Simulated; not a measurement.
System: CHN, charge 0, singlet. CHN (SMILES C#N).
B3LYP-D3(BJ)/def2-TZVP minimum from the program:
```
C
N 1 1.1462
H 1 1.0667 2 180.00
```
Charge 0, spin multiplicity 1.

Total energies in hartree. Open shells are spin-unrestricted; no spin-orbit coupling. Cores are frozen in correlated methods. No relativity. For partners of very few electrons the exact lower level stands in for a higher one.

```tsv
species	HF/cc-pVTZ	CCSD(T)/cc-pVTZ	HF/cc-pVQZ	CCSD(T)/cc-pVQZ	CCSDT(Q)/cc-pVQZ
1: CHN (SMILES N#C)	-92.90894	-93.27480	-92.91529	-93.30107	-93.30243
2: C (triplet)	-37.69157	-37.78076	-37.69331	-37.78654	-37.78704
3: N (quartet)	-54.40069	-54.51471	-54.40372	-54.52482	-54.52521
4: H (doublet)	-0.49981	-0.49981	-0.49995	-0.49995	-0.49995
```

Task: Work out the enthalpy of formation at 298 K (by atomisation, with harmonic B3LYP-D3(BJ) thermal terms and the atoms' measured values of the G2/97 table; no spin-orbit terms) in kcal/mol: take Hartree-Fock from cc-pVQZ, extrapolate the CCSD(T) correlation energy as X^-3 (X = 3, 4), and add CCSDT(Q) - CCSD(T) in cc-pVQZ. The further terms named in the bracket sum to +0.54867 hartree. 1 hartree = 627.51 kcal/mol.

Result: 
Species 1: correlation (64·(-0.38578) - 27·(-0.36586))/37 = -0.40032; step -0.00136; E1 = -92.91529 + (-0.40032) + (-0.00136) = -93.31697
Species 2: correlation (64·(-0.09323) - 27·(-0.08919))/37 = -0.09618; step -0.00050; E2 = -37.69331 + (-0.09618) + (-0.00050) = -37.78999
Species 3: correlation (64·(-0.12110) - 27·(-0.11402))/37 = -0.12627; step -0.00039; E3 = -54.40372 + (-0.12627) + (-0.00039) = -54.53038
Species 4: correlation (64·(0.00000) - 27·(0.00000))/37 = 0.00000; step +0.00000; E4 = -0.49995 + (0.00000) + (+0.00000) = -0.49995
+1·E1 -1·E2 -1·E3 -1·E4 +0.54867 = 0.05202 hartree = 32.6 kcal/mol. Measured: 30.9 kcal/mol, 129.3 kJ/mol (Active Thermochemical Tables 1.112 (ions: stationary electron), as tabulated in the package chemicals); atomic spin-orbit terms, which the calculations lack, would raise the computed values. The composite differs from it by +1.7 kcal/mol; core, relativistic and spin-orbit terms are not in it.
